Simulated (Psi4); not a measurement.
**CAM-B3LYP/def2-SVPD (sweep point 2) run of SF2 (sulfur difluoride)**

What is the vertical singlet–triplet gap of SF2 (sulfur difluoride) at CAM-B3LYP/def2-SVPD (sweep point 2)? Input form: a Python script.

Program for the calculation: Psi4 1.11.

### Step 1. The structure to begin with

SF2 has 3 atoms, charge 0, and is taken as a singlet. SMILES: `FSF`. The shape is that of a GFN2-xTB optimisation.

Bond lengths: F1–S2 1.632 Å, S2–F3 1.632 Å. Angles: F1–S2–F3 97.2°.

### Step 2. A single-point energy at CAM-B3LYP/def2-SVPD (sweep point 2)

File job.py:

```python
import psi4

psi4.set_memory('1600 MB')
psi4.set_num_threads(1)
psi4.core.set_output_file('f2s.out', False)

molecule = psi4.geometry("""
0 1
F      0.454740     1.131520     0.375070
S     -0.626960     0.131720    -0.328340
F      0.172220    -1.263230    -0.046730
units angstrom
symmetry c1
""")

psi4.set_options({
    'basis': 'def2-SVPD',
    'puream': True,
    'scf_type': 'pk',
    'dft_radial_points': 99,
    'dft_spherical_points': 590,
})

energy_value, wavefunction = psi4.energy("cam-b3lyp", molecule=molecule, return_wfn=True)
print(f'total energy {energy_value:.8f} hartree = {energy_value * 27.211386:.5f} eV')
for k, v in sorted(psi4.core.scalar_variables().items()):
    print(f'{k:45s} {v:18.10f}')
```

Started as:

```
$ python job.py
```

f2s.out:

```text
[...]
  Running in c1 symmetry.
[...]
  Nuclear repulsion =  110.880898127985262
[...]
  Multiplicity = 1
[...]
  Nalpha       = 17
  Nbeta        = 17
[...]
    Number of basis functions: 73
[...]
   @RKS iter   1:  -597.46677146960280   -2.51338e-01   5.41239e-03 ADIIS/DIIS
[...]
   @RKS iter   8:  -597.52056356363175   -2.23667e-09   7.86892e-07 DIIS
[...]
    Orbital Energies [Eh]
    ---------------------
    Doubly Occupied:
       1A    -89.088000     2A    -24.823923     3A    -24.823882
       4A     -8.166459     5A     -6.141038     6A     -6.136474
       7A     -6.120360     8A     -1.332357     9A     -1.290160
      10A     -0.829306    11A     -0.642287    12A     -0.604141
      13A     -0.586736    14A     -0.541224    15A     -0.525108
      16A     -0.512413    17A     -0.336146
[...]
  @RKS Final Energy:  -597.52056356363175
   => Energetics <=
    Nuclear Repulsion Energy =            110.8808981279852617
    One-Electron Energy =               -1047.5062699340169274
    Two-Electron Energy =                 374.2827935750096913
    DFT Exchange-Correlation Energy =     -35.1779853326096728
    Empirical Dispersion Energy =           0.0000000000000000
    VV10 Nonlocal Energy =                  0.0000000000000000
    Total Energy =                       -597.5205635636316401
[...]
 Multipole Moments:
 ------------------------------------------------------------------------------------
     Multipole            Electronic (a.u.)      Nuclear  (a.u.)        Total (a.u.)
 ------------------------------------------------------------------------------------
 L = 1.  Multiply by 2.5417464519 to convert [e a0] to [Debye]
 Dipole X            :          0.3675393           -0.9302913           -0.5627520
 Dipole Y            :         -0.0690157            0.1739936            0.1049779
 Dipole Z            :          0.0000000           -0.0000000            0.0000000
 Magnitude           :                                                    0.5724597
[...]
```

On the terminal:

```text
total energy -597.52056356 hartree = -16259.36270 eV
CURRENT ENERGY                                   -597.5205635636
CURRENT REFERENCE ENERGY                         -597.5205635636
DD SOLVATION ENERGY                                 0.0000000000
DFT FUNCTIONAL TOTAL ENERGY                      -597.5205635636
DFT TOTAL ENERGY                                 -597.5205635636
DFT VV10 ENERGY                                     0.0000000000
DFT XC ENERGY                                     -35.1779853326
GRID ELECTRONS ALPHA                               17.0000002034
GRID ELECTRONS BETA                                17.0000002034
GRID ELECTRONS TOTAL                               34.0000004069
NUCLEAR REPULSION ENERGY                          110.8808981280
ONE-ELECTRON ENERGY                             -1047.5062699340
PCM POLARIZATION ENERGY                             0.0000000000
PE ENERGY                                           0.0000000000
SCF ITERATION ENERGY                             -597.5205635636
SCF ITERATIONS                                      8.0000000000
SCF TOTAL ENERGY                                 -597.5205635636
TWO-ELECTRON ENERGY                               374.2827935750
XC GRID RADIAL POINTS                              99.0000000000
XC GRID SPHERICAL POINTS                          590.0000000000
XC GRID TOTAL POINTS                           171509.0000000000
```

It took 4.2 s on 1 thread of Intel Xeon 6975P-C (Granite Rapids), shared host; peak memory 0.62 GiB.

### Step 3. The triplet, same level

File f2s.py:

```python
import psi4

psi4.set_memory('1600 MB')
psi4.set_num_threads(1)
psi4.set_output_file('psi4.out', False)

geom = psi4.geometry("""
0 3
F      0.454740     1.131520     0.375070
S     -0.626960     0.131720    -0.328340
F      0.172220    -1.263230    -0.046730
symmetry c1
""")

psi4.set_options({
    'basis': 'def2-SVPD',
    'reference': 'uks',
    'puream': True,
    'scf_type': 'pk',
    'dft_radial_points': 99,
    'dft_spherical_points': 590,
    'maxiter': 150,
})

E = psi4.energy("CAM-B3LYP")
print('E =', round(E, 9))
for k, v in sorted(psi4.core.scalar_variables().items()):
    print(f'{k:45s} {v:18.10f}')
```

Started as:

```
$ python f2s.py
```

psi4.out:

```text
[...]
  Running in c1 symmetry.
[...]
  Nuclear repulsion =  110.880898127985262
[...]
  Multiplicity = 3
[...]
  Nalpha       = 18
  Nbeta        = 16
[...]
    Number of basis functions: 73
[...]
   @UKS iter   1:  -597.36280476787363   -1.47372e-01   5.83034e-03 DIIS/ADIIS
[...]
   @UKS iter   9:  -597.42877163216576   -5.35686e-08   5.80981e-07 DIIS
[...]
   @S^2 Observed:                2.005835895E+00
[...]
    Orbital Energies [Eh]
    ---------------------
    Alpha Occupied:
       1A    -89.113409     2A    -24.821642     3A    -24.821523
       4A     -8.188208     5A     -6.158213     6A     -6.156209
       7A     -6.155257     8A     -1.341478     9A     -1.297079
      10A     -0.862294    11A     -0.660462    12A     -0.613636
      13A     -0.611025    14A     -0.554663    15A     -0.535611
      16A     -0.525986    17A     -0.391164    18A     -0.244931
    Alpha Virtual:
      19A     -0.031545    20A      0.045673    21A      0.074007
      22A      0.079844    23A      0.088246    24A      0.170008
      25A      0.176754    26A      0.199886    27A      0.200423
[...]
  @UKS Final Energy:  -597.42877163216576
   => Energetics <=
    Nuclear Repulsion Energy =            110.8808981279852617
    One-Electron Energy =               -1047.2094180804247117
    Two-Electron Energy =                 374.0838063922479364
    DFT Exchange-Correlation Energy =     -35.1840580719742846
    Empirical Dispersion Energy =           0.0000000000000000
    VV10 Nonlocal Energy =                  0.0000000000000000
    Total Energy =                       -597.4287716321657626
[...]
 Multipole Moments:
 ------------------------------------------------------------------------------------
     Multipole            Electronic (a.u.)      Nuclear  (a.u.)        Total (a.u.)
 ------------------------------------------------------------------------------------
 L = 1.  Multiply by 2.5417464519 to convert [e a0] to [Debye]
 Dipole X            :          0.5072754           -0.9302913           -0.4230159
 Dipole Y            :         -0.0952464            0.1739936            0.0787472
 Dipole Z            :          0.0000000           -0.0000000            0.0000000
 Magnitude           :                                                    0.4302831
[...]
```

On the terminal:

```text
E = -597.428771632
CURRENT ENERGY                                   -597.4287716322
CURRENT REFERENCE ENERGY                         -597.4287716322
DD SOLVATION ENERGY                                 0.0000000000
DFT FUNCTIONAL TOTAL ENERGY                      -597.4287716322
DFT TOTAL ENERGY                                 -597.4287716322
DFT VV10 ENERGY                                     0.0000000000
DFT XC ENERGY                                     -35.1840580720
GRID ELECTRONS ALPHA                               18.0000003423
GRID ELECTRONS BETA                                16.0000001947
GRID ELECTRONS TOTAL                               34.0000005371
NUCLEAR REPULSION ENERGY                          110.8808981280
ONE-ELECTRON ENERGY                             -1047.2094180804
PCM POLARIZATION ENERGY                             0.0000000000
PE ENERGY                                           0.0000000000
SCF ITERATION ENERGY                             -597.4287716322
SCF ITERATIONS                                      9.0000000000
SCF TOTAL ENERGY                                 -597.4287716322
TWO-ELECTRON ENERGY                               374.0838063922
XC GRID RADIAL POINTS                              99.0000000000
XC GRID SPHERICAL POINTS                          590.0000000000
XC GRID TOTAL POINTS                           171509.0000000000
```

It took 6.6 s on 1 thread of Intel Xeon 6975P-C (Granite Rapids), shared host; peak memory 0.62 GiB.

### Step 4. Outcome

At CAM-B3LYP/def2-SVPD (sweep point 2):

| quantity | value |
| --- | --- |
| singlet: total energy | -597.52056 Eh |
| singlet: dipole moment | 1.46 D |
| singlet: HOMO energy | -9.15 eV |
| singlet: LUMO energy | -1.21 eV |
| singlet: HOMO–LUMO gap | 7.93 eV |
| triplet: total energy | -597.42877 Eh |
| triplet: dipole moment | 1.09 D |
| triplet: HOMO energy (highest over α and β) | -6.66 eV |
| triplet: LUMO energy (lowest over α and β) | -3.68 eV |
| triplet: ⟨S²⟩ | 2.006 |
| vertical energy of the triplet above the singlet | 2.498 eV |

At this shape the triplet lies 2.50 eV (58 kcal/mol) above the singlet.
